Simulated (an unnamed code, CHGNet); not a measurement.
Polycrystal shear modulus (GPa) of solids drawn from the class of carbides, at two levels: the machine-learned potential CHGNet 0.3.0 (trained on PBE and PBE+U data), and PBE (unnamed code, plane waves, PAW).

| solid | CHGNet 0.3.0 | PBE | shift (%) |
|---|---|---|---|
| hexagonal WC | 61.6 | 283 | +359 |
| rock-salt NbC | 85.0 | 203 | +139 |
| rock-salt ZrC | 98.3 | 162 | +65 |
| rock-salt TaC | 55.2 | 219 | +297 |
| antifluorite Be2C | 30.9 | 230 | +644 |
| rock-salt HfC | 90.3 | 181 | +100 |
| rock-salt TiC | 87.5 | 179 | +105 |
| antifluorite Mg2C (high-pressure phase) | 74.7 | 78.5 | +5.1 |

The shifts run from +5.1 % to +644 %, with a median of +122 %.

Over all 8 rows PBE is the larger in 8.

The unnamed code's runs of these crystals have no spin polarisation.

Spin–orbit coupling is left out, also for the solids with elements from indium on (hexagonal WC, rock-salt TaC, rock-salt HfC); its size isn't shown.

Each level is taken at its own relaxed cell. The unnamed code's density-functional and Hartree–Fock values are scalar-relativistic unless marked +SOC, with PAW data made under PBE.
